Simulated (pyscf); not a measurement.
HO–Ta(F)–F (SMILES [OH][Ta]([F])[F]) [singlet] + HF (SMILES F) -> O=Ta(F)(F)–F (SMILES [O]=[Ta]([F])([F])[F]) + H₂ (SMILES [H][H]), a concerted two-bond exchange (singlet surface; H–O, F–H broken, F–Ta, H–H formed). Optimised with ωB97X-D3(BJ)/def2-SVP in PySCF. Energies in kcal/mol from the separated reactants.

Small-basis levels: PySCF, no dispersion term, spherical d functions. AM1 to PM7: differences of heats of formation from MOPAC, which are fitted to 298 K values and so differ in kind from electronic energies by zero-point and thermal terms. Cost: rough CPU time at the saddle relative to B3LYP/6-31G*+LANL2DZ, from one job on a shared machine.

| level | barrier | reaction energy | cost |
|---|---|---|---|
| MP2/6-31G*+LANL2DZ | 23.0 | -104.2 | 0.1 |
| SVWN5/6-31G*+LANL2DZ | -15.0 | -88.1 | 0.7 |
| BP86/6-31G*+LANL2DZ | ___ | -90.9 | 1 |
| PBE/6-31G*+LANL2DZ | -4.1 | -91.6 | 1 |
| M06-2X/6-31G*+LANL2DZ | 21.1 | -69.1 | 2 |
| B3LYP/6-311+G**+LANL2DZ | ___ | -55.3 | 1 |
| PM7 | 32.7 | -67.1 | – |
| ωB97M-D3(BJ)/def2-TZVP | ___ | -65.9 | – |

Problem. Fill in the missing entries.

Solution. 
- BP86/6-31G*+LANL2DZ, barrier: -1.7
- B3LYP/6-311+G**+LANL2DZ, barrier: 28.1
- ωB97M-D3(BJ)/def2-TZVP, barrier: 30.2

Against the last row the barrier runs from -45.2 (SVWN5/6-31G*+LANL2DZ) to +2.5 kcal/mol (PM7). At SVWN5/6-31G*+LANL2DZ, BP86/6-31G*+LANL2DZ, PBE/6-31G*+LANL2DZ this geometry lies under one side, so the entry may be no barrier of that level: it is a single point on another level's saddle. ωB97M-D3(BJ)/def2-TZVP has limits of its own. On the reactant side the descent ends in an adduct with a F–Ta contact (not fully relaxed), 7.4 kcal/mol under the separated species and 37.1 kcal/mol under the saddle at ωB97X-D3(BJ)/def2-TZVP. What is counted as formed (F–Ta) is already present as a longer contact in the reactant adduct; forming that adduct is a step of its own. The other spin state of HO–Ta(F)–F [singlet] is not in these data. This is the saddle that the search found; another between the same sides may lie lower. A restricted solution here is unstable towards spin polarisation, so biradical character is likely and single-reference numbers are less safe. In the def2 sets elements past Kr carry core potentials, without spin-orbit coupling.
